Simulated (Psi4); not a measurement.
# C2H4F2 (1,2-difluoroethane) at SCAN/6-311+G(d,p) (density fitting with cc-pvqz-jkfit, sweep point 5)

Aim: the vertical ionisation energy of C2H4F2 (1,2-difluoroethane) at SCAN/6-311+G** (density fitting with cc-pvqz-jkfit, sweep point 5), from 2 runs. 

The results are computed with Psi4 1.11.

4 further runs of the same task are left out: 4 that didn't finish.

**1. The molecule**

C2H4F2 has 8 atoms, charge 0, and is taken as a singlet. As SMILES, `FCCF`. The shape is that of a PBE0-D4/def2-TZVP optimisation. This is one conformer, not always the lowest.

Bond lengths: F1–C2 1.378 Å, C2–C3 1.498 Å, C3–F4 1.378 Å, C2–H5 1.094 Å, C2–H6 1.095 Å, C3–H7 1.095 Å, C3–H8 1.094 Å. Some angles: F1–C2–C3 110.9°, C2–C3–F4 110.9°, F1–C2–H5 108.2°, F1–C2–H6 108.3°, C3–C2–H5 110.5°, C3–C2–H6 109.4°, C2–C3–H7 109.4°, C2–C3–H8 110.5°, F4–C3–H7 108.3°, F4–C3–H8 108.2°.

**2. The energy at SCAN/6-311+G(d,p) (density fitting with cc-pvqz-jkfit, sweep point 5)**

Input file input.dat:

```
memory 1.6 GB

molecule mol {
  F     -2.48001987     1.46561489     1.65163953
  C     -0.21873580     1.35315729     0.36509509
  C      0.41177132    -1.31540056    -0.33519962
  F     -1.16809641    -2.17938335    -2.21636529
  H     -0.38017510     2.52815120    -1.32815621
  H      1.26658894     2.11263822     1.59088484
  H      2.36007896    -1.40306496    -1.02948500
  H      0.20860687    -2.56173163     1.30160556
  units bohr
  symmetry c1
}

set {
  puream true
  scf_type df
  dft_radial_points 99
  dft_spherical_points 590
  df_basis_scf cc-pvqz-jkfit
}

e = energy("scan/6-311+G**")
```

The run is started by

```console
$ psi4 input.dat output.dat -n 1
```

output.dat:

```text
[...]
  Running in c1 symmetry.
[...]
  Nuclear repulsion =  128.134632075241342
[...]
  Multiplicity = 1
[...]
  Nalpha       = 17
  Nbeta        = 17
[...]
    Number of basis functions: 112
[...]
   @DF-RKS iter   1:  -278.06855241909398   -2.71880e-01   6.02430e-03 ADIIS/DIIS
[...]
   @DF-RKS iter   8:  -278.28799411034367   -3.12163e-08   2.67311e-07 DIIS
[...]
    Orbital Energies [Eh]
    ---------------------
    Doubly Occupied:
       1A    -24.477681     2A    -24.477679     3A    -10.123568
       4A    -10.123402     5A     -1.175164     6A     -1.164602
       7A     -0.746342     8A     -0.613383     9A     -0.497363
      10A     -0.497254    11A     -0.470268    12A     -0.440390
      13A     -0.432559    14A     -0.364859    15A     -0.321489
      16A     -0.321136    17A     -0.304748
[...]
  @DF-RKS Final Energy:  -278.28799411034367
   => Energetics <=
    Nuclear Repulsion Energy =            128.1346320752413419
    One-Electron Energy =                -638.2050713575981717
    Two-Electron Energy =                 265.0049570307448334
    DFT Exchange-Correlation Energy =     -33.2225118587317283
    Empirical Dispersion Energy =           0.0000000000000000
    VV10 Nonlocal Energy =                  0.0000000000000000
    Total Energy =                       -278.2879941103436749
[...]
 Multipole Moments:
 ------------------------------------------------------------------------------------
     Multipole            Electronic (a.u.)      Nuclear  (a.u.)        Total (a.u.)
 ------------------------------------------------------------------------------------
 L = 1.  Multiply by 2.5417464519 to convert [e a0] to [Debye]
 Dipole X            :         -3.3907853            4.4835203            1.0927350
 Dipole Y            :         -0.6634207            0.8772153            0.2137946
 Dipole Z            :         -0.5248869            0.6940443            0.1691574
 Magnitude           :                                                    1.1262292
[...]
```

Wall time 29 s (1 thread of Intel Xeon Platinum 8488C (Sapphire Rapids), shared host); peak memory 1.3 GiB.

**3. The doublet cation at the same level**

Input file c2h4f2.in:

```
memory 1600 MB

molecule {
  1 2
  F     -2.48001987     1.46561489     1.65163953
  C     -0.21873580     1.35315729     0.36509509
  C      0.41177132    -1.31540056    -0.33519962
  F     -1.16809641    -2.17938335    -2.21636529
  H     -0.38017510     2.52815120    -1.32815621
  H      1.26658894     2.11263822     1.59088484
  H      2.36007896    -1.40306496    -1.02948500
  H      0.20860687    -2.56173163     1.30160556
  units au
  symmetry c1
}

set {
  basis 6-311+G**
  reference uks
  puream true
  scf_type df
  dft_radial_points 99
  dft_spherical_points 590
  df_basis_scf cc-pvqz-jkfit
  maxiter 100
}

energy("scan")
```

The run is started by

```console
$ psi4 -i c2h4f2.in -o c2h4f2.out -n 1
```

c2h4f2.out:

```text
[...]
  Running in c1 symmetry.
[...]
  Nuclear repulsion =  128.134632075241342
[...]
  Multiplicity = 2
[...]
  Nalpha       = 17
  Nbeta        = 16
[...]
    Number of basis functions: 112
[...]
   @DF-UKS iter   1:  -277.69518153204984    1.01491e-01   5.00184e-03 ADIIS/DIIS
[...]
   @DF-UKS iter  11:  -277.85053416215914   -1.72669e-07   5.99359e-07 DIIS
[...]
   @S^2 Observed:                7.522443284E-01
[...]
    Orbital Energies [Eh]
    ---------------------
    Alpha Occupied:
       1A    -24.804221     2A    -24.804219     3A    -10.423033
       4A    -10.422863     5A     -1.485200     6A     -1.474838
       7A     -1.047247     8A     -0.897421     9A     -0.787891
      10A     -0.784135    11A     -0.776537    12A     -0.727095
      13A     -0.720321    14A     -0.683296    15A     -0.620681
      16A     -0.609080    17A     -0.603218
    Alpha Virtual:
      18A     -0.220538    19A     -0.189837    20A     -0.167205
      21A     -0.130335    22A     -0.113015    23A     -0.108995
      24A     -0.094354    25A     -0.062422    26A     -0.036034
[...]
  @DF-UKS Final Energy:  -277.85053416215914
   => Energetics <=
    Nuclear Repulsion Energy =            128.1346320752413419
    One-Electron Energy =                -628.2189957319438918
    Two-Electron Energy =                 255.0395649505593099
    DFT Exchange-Correlation Energy =     -32.8057354560159098
    Empirical Dispersion Energy =           0.0000000000000000
    VV10 Nonlocal Energy =                  0.0000000000000000
    Total Energy =                       -277.8505341621591356
[...]
 Multipole Moments:
 ------------------------------------------------------------------------------------
     Multipole            Electronic (a.u.)      Nuclear  (a.u.)        Total (a.u.)
 ------------------------------------------------------------------------------------
 L = 1.  Multiply by 2.5417464519 to convert [e a0] to [Debye]
 Dipole X            :         -2.9383775            4.4835203            1.5451428
 Dipole Y            :         -0.5749018            0.8772153            0.3023135
 Dipole Z            :         -0.4548602            0.6940443            0.2391841
 Magnitude           :                                                    1.5925039
[...]
```

It took 56 s on 1 thread of Intel Xeon Platinum 8488C (Sapphire Rapids), shared host; peak memory 1.3 GiB.

**4. Results**

At SCAN/6-311+G** (density fitting with cc-pvqz-jkfit, sweep point 5):

| quantity | value |
| --- | --- |
| singlet C2H4F2: total energy | -278.28799 Eh |
| singlet C2H4F2: dipole moment | 2.86 D |
| singlet C2H4F2: HOMO energy | -8.29 eV |
| singlet C2H4F2: LUMO energy | 0.50 eV |
| singlet C2H4F2: HOMO–LUMO gap | 8.79 eV |
| doublet cation: total energy | -277.85053 Eh |
| doublet cation: HOMO energy (highest over α and β) | -16.17 eV |
| doublet cation: LUMO energy (lowest over α and β) | -15.52 eV |
| doublet cation: ⟨S²⟩ | 0.752 |
| vertical ionisation energy (to the doublet cation) | 11.904 eV |

In words: Removing an electron at fixed nuclei costs 11.90 eV (1149 kJ/mol). −ε(HOMO) before ionisation, 8.29 eV, is 3.61 eV below this ionisation energy.
